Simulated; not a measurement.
# Nudged elastic band run: CH$_{5}$OPS

The input (input.yaml):

```yaml
crystal:
  periodic: [false, false, false]
  atoms:
    - { symbol: O, position_ang: [-0.354424, 0.487461, -1.498174] }
    - { symbol: C, position_ang: [0.632174, 0.744821, -0.572855] }
    - { symbol: S, position_ang: [1.370009, -0.732868, 0.249033] }
    - { symbol: P, position_ang: [-0.233517, -1.518078, 1.380814] }
    - { symbol: H, position_ang: [-1.145346, 0.192781, -1.031893] }
    - { symbol: H, position_ang: [0.309385, 1.432996, 0.230849] }
    - { symbol: H, position_ang: [1.483858, 1.199287, -1.101489] }
    - { symbol: H, position_ang: [-1.247099, -1.55066, 0.366835] }
    - { symbol: H, position_ang: [-0.726541, -0.30204, 1.95968] }
basis:
  gaussian: { orbitals: def2-SVP }
hamiltonian:
  xc: pbe0
neb:
  order_check: false
  images: 9
  f_tol: 0.05
  max_iterations: 60
  initial_path: idpp
  final_atoms:
    - { symbol: O, position_ang: [-0.67232458, 0.5860398, -1.1987235] }
    - { symbol: C, position_ang: [0.50374344, 0.76286124, -0.49596964] }
    - { symbol: S, position_ang: [1.25598293, -0.78309437, 0.15138887] }
    - { symbol: P, position_ang: [-0.2629399, -1.56751008, 1.41313709] }
    - { symbol: H, position_ang: [-0.49271035, -0.00411741, -1.94095563] }
    - { symbol: H, position_ang: [0.28834328, 1.43452988, 0.34839525] }
    - { symbol: H, position_ang: [1.31696428, 1.20991308, -1.09986712] }
    - { symbol: H, position_ang: [-1.37197806, -1.26674803, 0.56435023] }
    - { symbol: H, position_ang: [-0.47658203, -0.41817411, 2.24104446] }
```

Launched with:

```bash
$ dft run input.yaml --threads 1 --pin off --max-ram 2048MiB --backend cpu --events-out ev --progress --plain --runs-dir out
```

Output, in part (warnings, iteration lines, the closing report on the highest movable image, with atoms numbered from 0):

```
NEB end point (image 0): max|allowed force component| = 5.792e-3 eV/Å (the criterion of neb.relax_end_points is 1.000e-2)
NEB end point (image 10): max|allowed force component| = 7.745e-3 eV/Å (the criterion of neb.relax_end_points is 1.000e-2)
NEB iter   1: max|band force component| = 8.395e-1 eV/Å  barrier→ = 0.2203 eV  barrier← = 0.3063 eV  Δτ_max = 0.1255 Å  (295 SCF iters)
NEB iter   2: max|band force component| = 5.314e-1 eV/Å  barrier→ = 0.1059 eV  barrier← = 0.1919 eV  Δτ_max = 0.0708 Å  (252 SCF iters)
NEB iter   3: max|band force component| = 2.839e-1 eV/Å  barrier→ = 0.0915 eV  barrier← = 0.1775 eV  CI = image 5  Δτ_max = 0.0824 Å  (248 SCF iters)
NEB iter   4: max|band force component| = 4.418e-1 eV/Å  barrier→ = 0.0876 eV  barrier← = 0.1736 eV  CI = image 5  Δτ_max = 0.0409 Å  (257 SCF iters)
NEB iter   5: max|band force component| = 1.286e-1 eV/Å  barrier→ = 0.0771 eV  barrier← = 0.1631 eV  CI = image 5  Δτ_max = 0.0245 Å  (248 SCF iters)
NEB iter   6: max|band force component| = 6.465e-2 eV/Å  barrier→ = 0.0740 eV  barrier← = 0.1600 eV  CI = image 5  Δτ_max = 0.0146 Å  (245 SCF iters)
NEB iter   7: max|band force component| = 2.922e-2 eV/Å  barrier→ = 0.0737 eV  barrier← = 0.1597 eV  CI = image 5  Δτ_max = 0.0000 Å  (458 SCF iters)
Total energy: -23269.83963964 eV, -855.1508338930 hartree
Atom 0 at    -0.421709     0.550829    -1.523467 Å, force    -0.011331    -0.008870    -0.010895 eV/Å
Atom 1 at     0.595514     0.735773    -0.598523 Å, force     0.028745     0.004507     0.026011 eV/Å
Atom 2 at     1.233557    -0.790654     0.174671 Å, force    -0.008157     0.005235    -0.006513 eV/Å
Atom 3 at    -0.312069    -1.383173     1.508474 Å, force    -0.007095    -0.008333    -0.005324 eV/Å
Atom 4 at    -0.764831    -0.344162    -1.431369 Å, force     0.002109    -0.002213    -0.008445 eV/Å
Atom 5 at     0.289855     1.418444     0.216186 Å, force    -0.008493    -0.001797    -0.004534 eV/Å
Atom 6 at     1.481442     1.172719    -1.093002 Å, force    -0.004827     0.001714    -0.002854 eV/Å
Atom 7 at    -1.433992    -1.294588     0.622079 Å, force     0.003837     0.007436     0.006591 eV/Å
Atom 8 at    -0.579267    -0.111488     2.107750 Å, force     0.005212     0.002321     0.005962 eV/Å
Dipole moment:    -0.181797     0.081352     0.131887 e Å
```

It converged. A vibrational analysis at the climbing image gives one clearly imaginary mode, 411i cm⁻¹: a first-order saddle point.

Final band (atoms are numbered from 1 in the order of the input):

| image | path coordinate (Å) | energy (eV) | dihedral H5–O1–C2–S3 (°) |
| --- | --- | --- | --- |
| 0 | 0.00 | 0.000 | 71 |
| 1 | 0.20 | 0.002 | 69 |
| 2 | 0.40 | 0.007 | 64 |
| 3 | 0.61 | 0.024 | 51 |
| 4 | 0.81 | 0.055 | 34 |
| 5 | 1.01 | 0.074 | 14 |
| 6 | 1.19 | 0.052 | -4 |
| 7 | 1.37 | -0.002 | -22 |
| 8 | 1.56 | -0.055 | -39 |
| 9 | 1.74 | -0.081 | -53 |
| 10 | 1.92 | -0.086 | -59 |

The run took 100 s on 1 thread of AMD EPYC 9R45 96-Core Processor (Zen 5), on a shared host, peak memory 0.21 GiB.
